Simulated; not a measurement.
# S2F⁺, triplet in cc-pVDZ: errors against UCCSDT(Q)

Geometry: that of the S2F, doublet, kept fixed.

```
atom   x (Å)    y (Å)    z (Å)
   F  0.0000  -0.6020   1.5241
   S  0.0000   0.5746   0.4026
   S  0.0000  -0.2179  -1.3056
```

Basis cc-pVDZ. Correlated methods freeze the noble-gas cores, which leaves 18 electrons in 39 orbitals. R marks a restricted (for open shells ROHF) determinant, U an unrestricted one. Active spaces: valence = (16e, 11o, short of the full valence) chosen from the atoms' valence shells.

Full CI isn't at hand for all of this; UCCSDT(Q) serves as the reference, and is uncertain by the last step of the cluster series or more. The frozen core follows each run's orbitals, which can shift R against U totals by a few meV.

For open shells CISD is restricted-active-space CI with the open shells as a complete middle space.

```
UHF ⟨S²⟩                          : 2.044
T1 diagnostic (RCCSD)             : 0.0252
largest doubles amplitude (RCCSD) : 0.048
T1 diagnostic (UCCSD)             : 0.0215
```

```csv
level,E − E(RHF) (eV)
UHF,-0.2887
RMP2,-11.5481
UMP2,-11.4375
RCCSD,-12.2441
UCCSD,-12.2544
RCCSD(T),-12.6260
UCCSD(T),-12.6248
```

(1) Estimate how far UCCSDT(Q) in cc-pVDZ lies from RCCSD(T). The table doesn't fix it; the size of (T) and the diagnostics are the guide.

(1) UCCSDT(Q) in cc-pVDZ lies 7.5 kJ/mol below RCCSD(T), which is 20 % of the (T) step (-36.8 kJ/mol). The diagnostics are small and the rest is a small part of (T), but (T) is large here. The miss exceeds 1 kcal/mol.

The other levels:

| level | E − E(UCCSDT(Q)) (kJ/mol) | share of correlation (%) | wall time |
| --- | --- | --- | --- |
| CISD | 173.8 | 85.82 | 14 s |
| BCCD(T) | 7.0 | 99.43 | 7.5 s |
| RCCSDT | 4.2 | 99.66 | – |
| UCCSDT | 4.1 | 99.67 | – |
| RCCSDT(Q) | 0.5 | 99.96 | 1.8 min |
| CASSCF (valence space) | 1023.9 | 16.47 | – |
| NEVPT2 (valence space) | 162.1 | 86.77 | 6.5 s |
| MRCISD (valence space) | 117.6 | 90.41 | – |
| MRCISD+Q (valence space) | 19.0 | 98.45 | 15 s |
| MRCISD+Q(relaxed) (valence space) | 13.3 | 98.91 | 19 s |

The correlation energy at UCCSDT(Q), counted from RHF, is -12.704 eV. That run took 96 s on 1 thread of Arm Neoverse V1, shared host.

Times hold each run's SCF and search for its determinant on a shared host, so for small cases they say little of a method's own cost; they ran on 1 thread of Arm Neoverse V1.

Natural occupations of CASSCF (valence space) about the gap: 1.980 1.972 1.950 1.023 1.005 0.056 0.037; effectively unpaired electrons, Σ n²(2−n)², 2.03.
